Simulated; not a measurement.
in.yaml

```yaml
crystal:
  periodic: [false, false, false]
  atoms:
    - {symbol: Ge, position_ang: [0.000000, -0.033402, 0.707833]}
    - {symbol: Cl, position_ang: [0.000000, 0.024074, -1.474553]}
    - {symbol: H, position_ang: [0.000000, 1.560437, 0.853542]}
basis:
  gaussian: {orbitals: pcseg-2}
magnetization: {spin_polarized: false, initial_magnetization: 2}
correlation: {active_space: {ras: {orbitals: [5, 2, 65], electrons: 32, max_holes: 2, max_particles: 2}, fixed_orbitals: true}}
output: {forces: true}
```

```sh
$ dft run in.yaml --threads 1 --pin off --events-out ev --progress --plain --max-ram 2393MiB
```

**Question.** How does this run end?

**Answer.** Stopped by an error. The settings were drawn as a stress test.
```
596 factors; integrals over basis functions are off by at most 9.5e-4 eV
mean field evaluation 1: about -68991.6913 eV, gradient 1.2e1 eV
mean field evaluation 2: about -68991.6957 eV, gradient 1.2e1 eV
mean field evaluation 4: about -68992.6702 eV, gradient 2.2e0 eV
mean field evaluation 8: about -68992.7662 eV, gradient 8.5e-2 eV
mean field evaluation 16: about -68989.6037 eV, gradient 2.4e0 eV
mean field evaluation 32: about -68992.1085 eV, gradient 6.4e0 eV
mean field -68992.76628098 eV, -2535.4373958495 hartree, gradient 1.8e-6 eV, S^2 2.000000; 3 other end points of the search recorded, 0 dependent functions left out
reference -68992.76628098 eV, -2535.4373958495 hartree; 26, 24 occupied and 65, 67 virtual orbitals, 596 factors
Error: 1 states are sought, and the space of determinants holds 0 states of this symmetry and spin
```

The run behind this (3 atoms in its input) lasted 2.7 s of wall time on one thread of Arm Neoverse V2. The host was shared with other jobs. The program was a development build.
